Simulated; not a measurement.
A made-up structure of C$_{3}$H$_{3}$Cl, singlet:

C1  (-1.560, 0.382, -0.669)
C2  (-0.466, 0.167, -0.229)
C3  (0.857, -0.076, 0.292)
Cl4  (0.959, -1.622, 1.190)
H5  (-2.534, 0.570, -1.058)
H6  (1.591, -0.131, -0.512)
H7  (-0.280, -0.070, 0.787)
(Å)

It is relaxed with PBE-D4/def2-SVP and then PBE0-D4/def2-TZVP. Atoms count as bonded within 1.22 times the sum of their covalent radii (H–H: 0.88 Å). The end point is not checked to be a true minimum.

(1) Does its bonding change? (A judgement: the text doesn't fix the answer.)

## Answers

(1) The calculation gives: Yes. Formed: none; broken: C2–H7.

Where it ends: The first stage lowers the energy by 4.95 eV in 12 steps. It ends as C₃H₃Cl (C#CCCl):
```xyz
7
angstrom
C -1.7066 0.2360 -0.8364
C -0.6576 0.0498 -0.2865
C 0.6093 -0.1555 0.3726
Cl 0.8269 -1.8491 0.9097
H -2.6390 0.3973 -1.3241
H 1.4394 0.0712 -0.2965
H 0.6931 0.4694 1.2618
```

For scale, one of the runs: PBE0-D4/def2-TZVP relaxation, 148 basis functions, launched by `dft run in.yaml --threads 2 --pin off --events-out ev --progress --plain --max-ram 4352MiB`. The run took about 20 s on 2 CPU threads of an Arm Neoverse V1 (shared host).
